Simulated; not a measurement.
Molecule: C3H9ClO3Si, charge 0, multiplicity 1. SMILES: O([Si](Cl)(OC)OC)C
Geometry from a B3LYP-D3(BJ)/def2-TZVP optimisation:
```xyz
17

C      0.9206     2.5731    -0.0901
O     -0.1230     1.6739     0.2662
Si    -0.0486     0.0603     0.2031
Cl     0.4152    -0.5157    -1.7365
O      1.1038    -0.4807     1.1994
C      1.5014    -1.8375     1.3586
O     -1.4773    -0.5767     0.6107
C     -2.7062    -0.3825    -0.0796
H      1.2207     2.4268    -1.1302
H      1.7885     2.4337     0.5577
H      0.5410     3.5862     0.0331
H      2.3202    -1.8606     2.0760
H      0.6741    -2.4404     1.7387
H      1.8447    -2.2553     0.4094
H     -2.6261    -0.7171    -1.1164
H     -2.9967     0.6700    -0.0627
H     -3.4679    -0.9722     0.4282
```


Quantity: enthalpy of formation at 298 K (from the atomisation energy, B3LYP-D3(BJ)/def2-TZVP harmonic zero-point and thermal terms from the program, and the atoms' enthalpies of formation in the G2/97 table, which holds older values for B and Si; no spin-orbit terms, and no core term in the frozen-core levels), in kJ/mol. Correlated levels leave the core frozen unless marked. UHF or UKS for open shells. No spin-orbit coupling. No relativistic terms. The coupled-cluster limit lacks core correlation, which all-electron functionals hold. CBS(X,Y): correlation extrapolated as X^-3; Hartree-Fock from the larger set. The bracket is a focal-point correction in the basis named.

```csv
level,program,enthalpy of formation at 298 K (kJ/mol),minus last row
HF/aug-cc-pV(T+d)Z,unnamed code,760.0,1847.8
HF/cc-pV(Q+d)Z,unnamed code,749.2,1837.0
SVWN5/def2-TZVPD,unnamed code,-2050.4,-962.6
PBE-D3(BJ)/def2-TZVPD,unnamed code + dftd3,-1167.4,-79.6
PBE-D4/def2-TZVPD,unnamed code + dftd4,-1170.4,-82.6
BLYP-D3(BJ)/def2-TZVPD,unnamed code + dftd3,-1026.2,61.6
PBE0-D4/def2-TZVPD,unnamed code + dftd4,-1047.6,40.2
r2SCAN0-D4/def2-TZVPD,unnamed code + dftd4,-965.0,122.8
r2SCAN0/def2-TZVPD,unnamed code,-951.5,136.3
HSE06-D3(BJ)/def2-TZVPD,unnamed code + dftd3,-1047.2,40.6
LC-wPBE/def2-TZVPD,unnamed code,-1026.8,61.0
wB97M-V/def2-TZVPD,unnamed code,-1078.8,9.0
B2PLYP-D3(BJ)/def2-TZVPD,unnamed code + dftd3,-1001.2,86.6
RPA@PBE/cc-pV(T+d)Z,unnamed code,-587.3,500.5
MP2/STO-3G,unnamed code,-473.0,614.8
RI-MP2/aug-cc-pV(T+d)Z,unnamed code,-1082.0,5.8
"RI-MP2/CBS(cc-pV(T+d)Z,cc-pV(Q+d)Z)",unnamed code,-1229.6,-141.8
CCSD(T)/STO-3G,unnamed code,-604.4,483.4
CCSD(T)/6-31G,unnamed code,292.1,1379.9
CCSD(T)/cc-pV(D+d)Z,unnamed code,-477.6,610.2
"RI-MP2/CBS(aug-cc-pV(T+d)Z,aug-cc-pV(Q+d)Z)+[CCSD(T)-MP2]/aug-cc-pV(T+d)Z",unnamed code,-1087.8,0.0
```
